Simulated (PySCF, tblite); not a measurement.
# C₃H₇NO: changes of charge, part 2 of 4

tblite 0.8.0 and PySCF 2.14.0. Atoms count from 0. The steps go on from the part before.

### Step 10. Optimising the geometry at PBE0-D3(BJ)/def2-SVP

This step treats C3H7NO+ (doublet), labelled `C[N+](C)C=O` (the label fixes atoms and charge, not where charge and spin sit).

Job settings and geometry (Å):

```
{"job": {"xc": "PBE0", "basis": "def2-SVP", "d3": "d3bj", "grid": 1, "kind": "geom"}, "charge": 1, "multiplicity": 2}
C      1.366554     0.120744     0.108588
N     -0.029332     0.097184    -0.082933
C     -0.791842    -1.058427     0.180582
C     -0.743873     1.263144    -0.377753
O     -1.909966     1.251094    -0.620319
H      1.809384     1.023561    -0.314096
H      1.632996     0.074070     1.176687
H      1.828863    -0.769329    -0.333806
H     -1.668691    -1.060932    -0.484602
H     -0.194467    -1.965800     0.096589
H     -1.229099    -1.044896     1.193038
H     -0.118751     2.169907    -0.356952
```

The log of the run:

```text
step   0  E = -247.71694437  max force = 0.024163
step   1  E = -247.71980241  max force = 0.013398
step   2  E = -247.72025395  max force = 0.002641
step   3  E = -247.72037655  max force = 0.001246
step   4  E = -247.72057741  max force = 0.001065
step   5  E = -247.72063920  max force = 0.000640
step   6  E = -247.72067915  max force = 0.000185
step   7  E = -247.72068214  max force = 0.000101
optimisation converged
```

It took 40 s on 1 thread of Arm Neoverse V2, shared host; peak memory 0.45 GiB.

Step by step:

| step | energy from step 0 (eV) | largest force component (eV/Å) |
| --- | --- | --- |
| 0 | 0.0000 | 1.2425 |
| 1 | -0.0778 | 0.6890 |
| 2 | -0.0901 | 0.1358 |
| 3 | -0.0934 | 0.0641 |
| 4 | -0.0989 | 0.0548 |
| 5 | -0.1005 | 0.0329 |
| 6 | -0.1016 | 0.0095 |
| 7 | -0.1017 | 0.0052 |

Close pairs (by a distance rule), those that changed most:

| bond | before (Å) | after (Å) | change (Å) |
| --- | --- | --- | --- |
| N1–C3 | 1.399 | 1.441 | +0.043 |
| N1–C2 | 1.409 | 1.430 | +0.021 |
| C0–N1 | 1.409 | 1.429 | +0.020 |
| C0–H7 | 1.096 | 1.109 | +0.013 |
| C2–H9 | 1.090 | 1.102 | +0.013 |
| C3–H11 | 1.102 | 1.108 | +0.007 |
| C2–H10 | 1.103 | 1.109 | +0.007 |
| C0–H5 | 1.091 | 1.097 | +0.006 |

The next job starts from the end point, and lists it.

| at the end point | value |
| --- | --- |
| point group (found at 0.08 Å tolerance) | C1 |
| rotational constants (GHz, main isotopes) | 8.868, 4.242, 2.977 |
| ⟨S²⟩ | 0.769 |

### Step 11. Harmonic vibrations (C₃H₇NO+ (doublet), C[N+](C)C=O): PBE0-D3(BJ)/def2-SVP

Job settings and geometry (Å):

```
{"job": {"xc": "PBE0", "basis": "def2-SVP", "d3": "d3bj", "grid": 2, "kind": "hessian"}, "charge": 1, "multiplicity": 2}
C      1.345521     0.135521     0.236179
N     -0.057031     0.107193    -0.037786
C     -0.838202    -1.055915     0.248681
C     -0.701782     1.265843    -0.603242
O     -1.864943     1.237003    -0.855736
H      1.747284     1.150073     0.122395
H      1.537429    -0.254888     1.250435
H      1.861240    -0.546609    -0.469989
H     -1.822624    -0.970917    -0.227148
H     -0.290843    -1.957406    -0.071375
H     -0.969471    -1.128111     1.347968
H     -0.011542     2.119432    -0.754279
```

The log of the run:

```text
coarse grid: 9752 points
cycle   1  E = -247.4905422324  dE =  9.668e-01  |g| = 6.435e-01  |ddm| = 2.390e+00
cycle   2  E = -246.0121272595  dE =  1.478e+00  |g| = 1.869e+00  |ddm| = 1.926e+00
cycle   3  E = -247.6709620457  dE = -1.659e+00  |g| = 1.278e-01  |ddm| = 1.643e+00
cycle   4  E = -247.6785226623  dE = -7.561e-03  |g| = 8.956e-02  |ddm| = 2.265e-01
cycle   5  E = -247.6826647001  dE = -4.142e-03  |g| = 1.401e-02  |ddm| = 8.825e-02
cycle   6  E = -247.6828975003  dE = -2.328e-04  |g| = 1.109e-02  |ddm| = 2.234e-02
cycle   7  E = -247.6830189325  dE = -1.214e-04  |g| = 4.943e-03  |ddm| = 1.693e-02
cycle   8  E = -247.6830593862  dE = -4.045e-05  |g| = 2.311e-03  |ddm| = 9.780e-03
cycle   9  E = -247.6830708616  dE = -1.148e-05  |g| = 1.204e-03  |ddm| = 5.791e-03
cycle  10  E = -247.6830743752  dE = -3.514e-06  |g| = 6.016e-04  |ddm| = 3.973e-03
final grid: 93432 points
cycle  11  E = -247.7206099575  dE = -8.316e-06  |g| = 7.198e-03  |ddm| = 1.337e-02
cycle  12  E = -247.7205459479  dE =  6.401e-05  |g| = 1.460e-02  |ddm| = 1.557e-02
cycle  13  E = -247.7206316158  dE = -8.567e-05  |g| = 1.259e-03  |ddm| = 1.094e-02
cycle  14  E = -247.7206323799  dE = -7.641e-07  |g| = 1.899e-04  |ddm| = 1.001e-03
cycle  15  E = -247.7206324439  dE = -6.399e-08  |g| = 1.478e-04  |ddm| = 3.941e-04
cycle  16  E = -247.7206324845  dE = -4.053e-08  |g| = 7.407e-05  |ddm| = 3.463e-04
cycle  17  E = -247.7206324991  dE = -1.466e-08  |g| = 3.730e-05  |ddm| = 2.925e-04
cycle  18  E = -247.7206325011  dE = -2.014e-09  |g| = 1.136e-05  |ddm| = 9.991e-05
cycle  19  E = -247.7206325015  dE = -3.463e-10  |g| = 4.422e-06  |ddm| = 4.440e-05
cycle  20  E = -247.7206325016  dE = -1.208e-10  |g| = 2.431e-06  |ddm| = 3.025e-05
cycle  21  E = -247.7206325016  dE = -4.053e-11  |g| = 1.710e-06  |ddm| = 1.880e-05
converged SCF energy = -247.7206325016

mode    cm-1
  1      75.9
  2      84.6
  3     169.0
  4     332.1
  5     390.0
  6     409.2
  7     605.6
  8     824.1
  9     956.8
 10     964.2
 11    1004.2
 12    1013.8
 13    1071.3
 14    1243.6
 15    1283.2
 16    1347.3
 17    1371.1
 18    1386.4
 19    1403.1
 20    1422.6
 21    1429.0
 22    1472.5
 23    1783.0
 24    2999.4
 25    3015.3
 26    3105.1
 27    3105.6
 28    3117.2
 29    3205.2
 30    3216.9
ZPE 262.026  H(298)-E 281.529  G(298)-E 182.747 kJ/mol  S 331.32 J/(mol K)
```

It took 4.4 min on 1 thread of Arm Neoverse V2, shared host; peak memory 1.8 GiB.

Zero-point energy 262.03 kJ/mol (xTB gave 251.01).

### Step 12. Single point (C3H7NO): PBE0-D3(BJ)/ma-def2-TZVP

Geometry: PBE0-D3(BJ)/def2-SVP, that of another charge or spin state.

The job, as its differences from that of step 11:

```diff
@@ -1,2 +1,2 @@
-{"job": {"xc": "PBE0", "basis": "def2-SVP", "d3": "d3bj", "grid": 2, "kind": "hessian"}, "charge": 1, "multiplicity": 2}
+{"job": {"kind": "sp", "xc": "PBE0", "basis": "ma-def2-TZVP", "d3": "d3bj", "grid": 2}, "charge": 0, "multiplicity": 1}
 C      1.345521     0.135521     0.236179
```

The log of the run:

```text
coarse grid: 9752 points
cycle   1  E = -248.1999832663  dE =  6.051e-01  |g| = 8.072e-01  |ddm| = 2.357e+00
cycle   2  E = -247.6750180496  dE =  5.250e-01  |g| = 1.814e+00  |ddm| = 2.874e+00
cycle   3  E = -248.3226677433  dE = -6.476e-01  |g| = 1.523e-01  |ddm| = 2.402e+00
cycle   4  E = -248.3258952131  dE = -3.227e-03  |g| = 1.053e-01  |ddm| = 1.671e-01
cycle   5  E = -248.3282159264  dE = -2.321e-03  |g| = 2.336e-02  |ddm| = 7.162e-02
cycle   6  E = -248.3283287322  dE = -1.128e-04  |g| = 5.141e-03  |ddm| = 1.502e-02
cycle   7  E = -248.3283337959  dE = -5.064e-06  |g| = 1.083e-03  |ddm| = 4.321e-03
final grid: 93432 points
cycle   8  E = -248.3188437370  dE = -3.630e-05  |g| = 1.140e-02  |ddm| = 5.265e-02
cycle   9  E = -248.3187709232  dE =  7.281e-05  |g| = 2.252e-02  |ddm| = 2.117e-02
cycle  10  E = -248.3188681553  dE = -9.723e-05  |g| = 2.357e-03  |ddm| = 1.565e-02
cycle  11  E = -248.3188692854  dE = -1.130e-06  |g| = 2.175e-04  |ddm| = 1.485e-03
cycle  12  E = -248.3188692925  dE = -7.047e-09  |g| = 1.200e-04  |ddm| = 2.612e-04
cycle  13  E = -248.3188692952  dE = -2.672e-09  |g| = 2.949e-05  |ddm| = 9.798e-05
converged SCF energy = -248.3188692952
```

Run time: 7.3 s. Hardware: 1 thread of Arm Neoverse V2, shared host; peak memory 0.66 GiB.

### Step 13. Single point (C₃H₇NO+ (doublet), C[N+](C)C=O): PBE0-D3(BJ)/ma-def2-TZVP

Geometry: PBE0-D3(BJ)/def2-SVP.

The job, as its differences from that of step 12:

```diff
@@ -1,2 +1,2 @@
-{"job": {"kind": "sp", "xc": "PBE0", "basis": "ma-def2-TZVP", "d3": "d3bj", "grid": 2}, "charge": 0, "multiplicity": 1}
+{"job": {"kind": "sp", "xc": "PBE0", "basis": "ma-def2-TZVP", "d3": "d3bj", "grid": 2}, "charge": 1, "multiplicity": 2}
 C      1.345521     0.135521     0.236179
```

The log of the run:

```text
final grid: 93432 points
cycle   1  E = -247.8881727579  dE =  4.792e-02  |g| = 4.994e-01  |ddm| = 5.352e-01
cycle   2  E = -247.7307890164  dE =  1.574e-01  |g| = 7.591e-01  |ddm| = 6.593e-01
cycle   3  E = -247.9878768402  dE = -2.571e-01  |g| = 1.300e-01  |ddm| = 4.527e-01
cycle   4  E = -247.9935467689  dE = -5.670e-03  |g| = 4.675e-02  |ddm| = 1.081e-01
cycle   5  E = -247.9944054730  dE = -8.587e-04  |g| = 1.507e-02  |ddm| = 3.055e-02
cycle   6  E = -247.9945281356  dE = -1.227e-04  |g| = 3.874e-03  |ddm| = 9.979e-03
cycle   7  E = -247.9945510364  dE = -2.290e-05  |g| = 1.614e-03  |ddm| = 7.132e-03
cycle   8  E = -247.9945536168  dE = -2.580e-06  |g| = 7.680e-04  |ddm| = 1.844e-03
cycle   9  E = -247.9945545470  dE = -9.302e-07  |g| = 3.677e-04  |ddm| = 1.155e-03
cycle  10  E = -247.9945549956  dE = -4.486e-07  |g| = 1.389e-04  |ddm| = 1.078e-03
cycle  11  E = -247.9945550766  dE = -8.100e-08  |g| = 5.003e-05  |ddm| = 5.703e-04
cycle  12  E = -247.9945550842  dE = -7.555e-09  |g| = 3.068e-05  |ddm| = 1.700e-04
converged SCF energy = -247.9945550842
```

Wall time 20 s (1 thread of Arm Neoverse V2, shared host); peak memory 0.71 GiB.

### Step 14. Single point (C₃H₇NO): PBE0-D3(BJ)/ma-def2-TZVP in tetrahydrofuran

Geometry: PBE0-D3(BJ)/def2-SVP.

Job settings and geometry (Å):

```
{"job": {"kind": "sp", "xc": "PBE0", "basis": "ma-def2-TZVP", "d3": "d3bj", "grid": 2, "solvent": "tetrahydrofuran"}, "charge": 0, "multiplicity": 1}
C      1.343355     0.128060     0.192648
N     -0.070336     0.127153    -0.056131
C     -0.809815    -1.078438     0.210672
C     -0.714736     1.223959    -0.539335
O     -1.898056     1.298780    -0.776678
H      1.762603     1.113531    -0.057450
H      1.566950    -0.081523     1.253471
H      1.862067    -0.631556    -0.418463
H     -1.861843    -0.891589    -0.040446
H     -0.433509    -1.917889    -0.398944
H     -0.734238    -1.363352     1.274103
H     -0.010611     2.077160    -0.698535
```

The log of the run:

```text
final grid: 93432 points
cycle   1  E = -248.3361966463  dE = -8.183e-04  |g| = 6.186e-02  |ddm| = 2.843e-01
cycle   2  E = -248.3340044989  dE =  2.192e-03  |g| = 1.268e-01  |ddm| = 1.138e-01
cycle   3  E = -248.3369545885  dE = -2.950e-03  |g| = 4.952e-03  |ddm| = 7.732e-02
cycle   4  E = -248.3369593821  dE = -4.794e-06  |g| = 2.249e-03  |ddm| = 5.386e-03
cycle   5  E = -248.3369604473  dE = -1.065e-06  |g| = 6.775e-04  |ddm| = 1.791e-03
cycle   6  E = -248.3369605283  dE = -8.099e-08  |g| = 2.824e-04  |ddm| = 5.438e-04
cycle   7  E = -248.3369605440  dE = -1.569e-08  |g| = 6.322e-05  |ddm| = 2.009e-04
cycle   8  E = -248.3369605449  dE = -8.733e-10  |g| = 1.498e-05  |ddm| = 5.969e-05
converged SCF energy = -248.3369605449
```

Wall time 7.7 s (1 thread of Arm Neoverse V2, shared host); peak memory 0.7 GiB.

### Step 15. Single point (C3H7NO+ (doublet), C[N+](C)C=O): PBE0-D3(BJ)/ma-def2-TZVP in tetrahydrofuran

Geometry: PBE0-D3(BJ)/def2-SVP.

Job settings and geometry (Å):

```
{"job": {"kind": "sp", "xc": "PBE0", "basis": "ma-def2-TZVP", "d3": "d3bj", "grid": 2, "solvent": "tetrahydrofuran"}, "charge": 1, "multiplicity": 2}
C      1.345521     0.135521     0.236179
N     -0.057031     0.107193    -0.037786
C     -0.838202    -1.055915     0.248681
C     -0.701782     1.265843    -0.603242
O     -1.864943     1.237003    -0.855736
H      1.747284     1.150073     0.122395
H      1.537429    -0.254888     1.250435
H      1.861240    -0.546609    -0.469989
H     -1.822624    -0.970917    -0.227148
H     -0.290843    -1.957406    -0.071375
H     -0.969471    -1.128111     1.347968
H     -0.011542     2.119432    -0.754279
```

The log of the run:

```text
final grid: 93432 points
cycle   1  E = -248.0824481342  dE = -3.682e-04  |g| = 5.755e-02  |ddm| = 1.814e-01
cycle   2  E = -248.0783324963  dE =  4.116e-03  |g| = 1.205e-01  |ddm| = 9.079e-02
cycle   3  E = -248.0837621778  dE = -5.430e-03  |g| = 3.196e-03  |ddm| = 6.111e-02
cycle   4  E = -248.0837688254  dE = -6.648e-06  |g| = 1.649e-03  |ddm| = 2.958e-03
cycle   5  E = -248.0837716202  dE = -2.795e-06  |g| = 8.904e-04  |ddm| = 1.655e-03
cycle   6  E = -248.0837730854  dE = -1.465e-06  |g| = 4.985e-04  |ddm| = 1.475e-03
cycle   7  E = -248.0837735604  dE = -4.749e-07  |g| = 2.628e-04  |ddm| = 9.798e-04
cycle   8  E = -248.0837736697  dE = -1.093e-07  |g| = 8.219e-05  |ddm| = 6.176e-04
cycle   9  E = -248.0837736738  dE = -4.064e-09  |g| = 2.487e-05  |ddm| = 8.739e-05
converged SCF energy = -248.0837736738
```

Run time: 13 s. Hardware: 1 thread of Arm Neoverse V2, shared host; peak memory 0.71 GiB.

### Step 16. Single point (C₃H₇NO− (doublet)): PBE0-D3(BJ)/ma-def2-TZVP

Geometry: PBE0-D3(BJ)/def2-SVP, that of another charge or spin state.

Job settings and geometry (Å):

```
{"job": {"kind": "sp", "xc": "PBE0", "basis": "ma-def2-TZVP", "d3": "d3bj", "grid": 2}, "charge": -1, "multiplicity": 2}
C      1.343355     0.128060     0.192648
N     -0.070336     0.127153    -0.056131
C     -0.809815    -1.078438     0.210672
C     -0.714736     1.223959    -0.539335
O     -1.898056     1.298780    -0.776678
H      1.762603     1.113531    -0.057450
H      1.566950    -0.081523     1.253471
H      1.862067    -0.631556    -0.418463
H     -1.861843    -0.891589    -0.040446
H     -0.433509    -1.917889    -0.398944
H     -0.734238    -1.363352     1.274103
H     -0.010611     2.077160    -0.698535
```

The log of the run:

```text
final grid: 93432 points
cycle   1  E = -248.3011352902  dE = -3.912e-03  |g| = 8.509e-02  |ddm| = 1.778e+01
cycle   2  E = -248.2926516322  dE =  8.484e-03  |g| = 1.715e-01  |ddm| = 6.266e+00
cycle   3  E = -248.3052438627  dE = -1.259e-02  |g| = 2.155e-02  |ddm| = 2.027e+00
cycle   4  E = -248.3054585734  dE = -2.147e-04  |g| = 4.469e-03  |ddm| = 1.527e+00
cycle   5  E = -248.3054831821  dE = -2.461e-05  |g| = 2.026e-03  |ddm| = 1.492e+00
cycle   6  E = -248.3054903280  dE = -7.146e-06  |g| = 1.121e-03  |ddm| = 9.416e-01
cycle   7  E = -248.3054920968  dE = -1.769e-06  |g| = 2.772e-04  |ddm| = 3.881e-01
cycle   8  E = -248.3054924667  dE = -3.699e-07  |g| = 1.610e-04  |ddm| = 1.838e-01
cycle   9  E = -248.3054925909  dE = -1.242e-07  |g| = 6.677e-05  |ddm| = 1.364e-01
cycle  10  E = -248.3054926246  dE = -3.372e-08  |g| = 2.972e-05  |ddm| = 1.045e-01
cycle  11  E = -248.3054926282  dE = -3.644e-09  |g| = 9.633e-06  |ddm| = 3.940e-02
converged SCF energy = -248.3054926282
```

Run time: 15 s. Hardware: 1 thread of Arm Neoverse V2, shared host; peak memory 0.7 GiB.

### Step 17. Optimising the geometry with GFN2-xTB

This step treats C₃H₇NO− (doublet), labelled `CN(C)[CH][O-]` (the label fixes atoms and charge, not where charge and spin sit).

Job settings and geometry (Å):

```
{"job": {"kind": "relax", "xc": "GFN2-xTB", "basis": "xTB"}, "charge": -1, "multiplicity": 2}
C      1.359600     0.121900     0.187400
N     -0.081100     0.135800    -0.079100
C     -0.792400    -1.086100     0.213900
C     -0.717200     1.238600    -0.559900
O     -1.901300     1.294900    -0.765300
H      1.751600     1.111800    -0.066200
H      1.567400    -0.075700     1.242500
H      1.873500    -0.622500    -0.413400
H     -1.852800    -0.898400    -0.041700
H     -0.442900    -1.920600    -0.393600
H     -0.741200    -1.367300     1.267200
H     -0.019100     2.070400    -0.698700
```

The log of the run:

```text
step      E/eV     max force
  0    -463.64388    8.483
  1    -464.02883    5.343
  2    -464.29191    1.447
  3    -464.32323    0.688
  4    -464.33461    0.471
  5    -464.35599    0.365
  6    -464.36234    0.464
  7    -464.33635    2.270
  8    -464.40359    0.838
  9    -464.43055    0.874
 10    -464.27757    2.322
 11    -464.47915    0.707
 12    -464.50132    0.534
 13    -464.53235    0.497
 14    -464.54777    0.306
 15    -464.56017    0.230
 16    -464.56525    0.195
 17    -464.56911    0.163
 18    -464.57309    0.211
 19    -464.57945    0.306
 20    -464.59045    0.411
 21    -464.60738    0.514
 22    -464.62957    0.540
 23    -464.65592    0.349
 24    -464.66626    0.259
 25    -464.67217    0.229
 26    -464.67610    0.140
 27    -464.67870    0.113
 28    -464.68020    0.131
 29    -464.68108    0.098
 30    -464.68173    0.068
 31    -464.68239    0.073
 32    -464.68341    0.122
 33    -464.68502    0.166
 34    -464.68729    0.167
 35    -464.68977    0.139
 36    -464.69240    0.146
 37    -464.69548    0.152
 38    -464.69832    0.142
 39    -464.70027    0.163
 40    -464.70160    0.112
 41    -464.70251    0.078
 42    -464.70307    0.070
 43    -464.70331    0.052
 44    -464.70361    0.061
 45    -464.70385    0.082
 46    -464.70432    0.073
 47    -464.70459    0.048
 48    -464.70490    0.041
 49    -464.70515    0.055
 50    -464.70540    0.060
 51    -464.70558    0.038
 52    -464.70567    0.026
 53    -464.70573    0.020
 54    -464.70578    0.018
 55    -464.70581    0.013
 56    -464.70583    0.010
 57    -464.70583    0.009
```

The steps of the relaxation: (not every step is listed) (the energy doesn't fall at every step)

| step | energy from step 0 (eV) | largest force (eV/Å) |
| --- | --- | --- |
| 0 | 0.0000 | 8.4830 |
| 1 | -0.3850 | 5.3432 |
| 2 | -0.6480 | 1.4474 |
| 3 | -0.6793 | 0.6881 |
| 4 | -0.6907 | 0.4713 |
| 5 | -0.7121 | 0.3655 |
| 6 | -0.7185 | 0.4638 |
| 7 | -0.6925 | 2.2697 |
| 8 | -0.7597 | 0.8376 |
| 12 | -0.8574 | 0.5342 |
| 16 | -0.9214 | 0.1951 |
| 20 | -0.9466 | 0.4109 |
| 24 | -1.0224 | 0.2586 |
| 28 | -1.0363 | 0.1314 |
| 32 | -1.0395 | 0.1215 |
| 36 | -1.0485 | 0.1455 |
| 40 | -1.0577 | 0.1122 |
| 44 | -1.0597 | 0.0608 |
| 48 | -1.0610 | 0.0414 |
| 52 | -1.0618 | 0.0260 |
| 53 | -1.0618 | 0.0196 |
| 54 | -1.0619 | 0.0181 |
| 55 | -1.0619 | 0.0126 |
| 56 | -1.0619 | 0.0103 |
| 57 | -1.0619 | 0.0092 |

Distances of close pairs at the start and the end, largest changes first:

| bond | before (Å) | after (Å) | change (Å) |
| --- | --- | --- | --- |
| N1–C3 | 1.361 | 1.504 | +0.144 |
| C3–O4 | 1.203 | 1.296 | +0.093 |
| C0–N1 | 1.465 | 1.436 | -0.029 |
| C3–H11 | 1.095 | 1.124 | +0.029 |
| C0–H7 | 1.086 | 1.112 | +0.026 |
| C2–H9 | 1.090 | 1.109 | +0.020 |
| C2–H8 | 1.107 | 1.091 | -0.016 |
| N1–C2 | 1.444 | 1.434 | -0.010 |

The next job starts from the end point, and lists it.

### Step 18. Infrared spectrum with GFN2-xTB

Job settings and geometry (Å):

```
{"job": {"kind": "ir", "xc": "GFN2-xTB", "basis": "xTB"}, "charge": -1, "multiplicity": 2}
C      1.334046     0.098027     0.210337
N     -0.090597     0.263962     0.283962
C     -0.786166    -0.989405     0.326493
C     -0.611965     1.163202    -0.803704
O     -1.850489     1.039694    -1.165278
H      1.801035     1.078763     0.102665
H      1.707922    -0.366562     1.135139
H      1.670368    -0.536155    -0.639379
H     -1.828852    -0.769642     0.092080
H     -0.410603    -1.725466    -0.413590
H     -0.707159    -1.442678     1.325811
H     -0.223312     2.189184    -0.561678
```

The log of the run:

```text
mode    cm-1     km/mol
  1      98.2      3.01
  2     184.0      3.50
  3     213.0      0.14
  4     278.2     10.87
  5     316.6      9.69
  6     385.7      3.48
  7     529.0      7.10
  8     752.3     87.76
  9     853.5     10.41
 10     970.3    133.03
 11    1037.3      0.12
 12    1082.3      8.17
 13    1142.4     14.50
 14    1204.1     30.70
 15    1227.8     48.55
 16    1298.7     23.22
 17    1367.5     17.36
 18    1400.7     88.88
 19    1421.3    197.24
 20    1473.4     12.12
 21    1493.3      2.37
 22    1501.2     10.79
 23    1508.3      7.57
 24    2437.7    566.07
 25    2663.7    183.19
 26    2716.3    250.28
 27    2843.7     45.91
 28    2856.8    300.02
 29    2973.2     55.10
 30    2978.3     45.18
ZPE 246.485  H(298)-E 265.864  G(298)-E 167.871 kJ/mol  S 328.67 J/(mol K)
```

The strongest bands and the atoms that carry them (share of the mass-weighted mode):

| cm⁻¹ | km/mol | atoms |
| --- | --- | --- |
| 752 | 87.8 | C3 48 %, H11 17 %, N1 15 % |
| 970 | 133.0 | N1 24 %, C0 23 %, C2 13 %, H8 13 % |
| 1401 | 88.9 | H6 27 %, H5 26 %, H7 25 %, C0 11 % |
| 1421 | 197.2 | C3 44 %, O4 26 % |
| 2438 | 566.1 | H11 95 % |
| 2664 | 183.2 | H7 90 % |
| 2716 | 250.3 | H9 88 % |
| 2857 | 300.0 | H6 61 %, H10 29 % |

### Step 19. Geometry optimisation at PBE0-D3(BJ)/def2-SVP

This step treats C3H7NO− (doublet), labelled `CN(C)[CH][O-]` (the label fixes atoms and charge, not where charge and spin sit).

The job, as its differences from that of step 18:

```diff
@@ -1,2 +1,2 @@
-{"job": {"kind": "ir", "xc": "GFN2-xTB", "basis": "xTB"}, "charge": -1, "multiplicity": 2}
+{"job": {"xc": "PBE0", "basis": "def2-SVP", "d3": "d3bj", "grid": 1, "kind": "geom"}, "charge": -1, "multiplicity": 2}
 C      1.334046     0.098027     0.210337
```

The log of the run:

```text
step   0  E = -247.97068866  max force = 0.023724
step   1  E = -247.97122894  max force = 0.014613
step   2  E = -247.97217313  max force = 0.005863
step   3  E = -247.97278513  max force = 0.002476
step   4  E = -247.97288703  max force = 0.000890
step   5  E = -247.97295920  max force = 0.000781
step   6  E = -247.97299886  max force = 0.000906
step   7  E = -247.97300992  max force = 0.000409
optimisation converged
```

It took 36 s on 1 thread of Arm Neoverse V2, shared host; peak memory 0.45 GiB.

Along the way:

| step | energy from step 0 (eV) | largest force component (eV/Å) |
| --- | --- | --- |
| 0 | 0.0000 | 1.2199 |
| 1 | -0.0147 | 0.7514 |
| 2 | -0.0404 | 0.3015 |
| 3 | -0.0570 | 0.1273 |
| 4 | -0.0598 | 0.0458 |
| 5 | -0.0618 | 0.0402 |
| 6 | -0.0629 | 0.0466 |
| 7 | -0.0632 | 0.0210 |

Close pairs (by a distance rule), those that changed most:

| bond | before (Å) | after (Å) | change (Å) |
| --- | --- | --- | --- |
| C3–O4 | 1.296 | 1.272 | -0.024 |
| C3–H11 | 1.124 | 1.142 | +0.018 |
| C2–H9 | 1.109 | 1.126 | +0.017 |
| N1–C3 | 1.504 | 1.490 | -0.015 |
| C0–H5 | 1.092 | 1.106 | +0.015 |
| C0–N1 | 1.436 | 1.423 | -0.013 |
| C0–H7 | 1.112 | 1.124 | +0.012 |
| C2–H8 | 1.091 | 1.101 | +0.010 |

The next job starts from the end point, and lists it.

| at the end point | value |
| --- | --- |
| point group (found at 0.08 Å tolerance) | C1 |
| rotational constants (GHz, main isotopes) | 9.121, 4.151, 3.027 |
| ⟨S²⟩ | 0.753 |

[end of part 2 of 4]
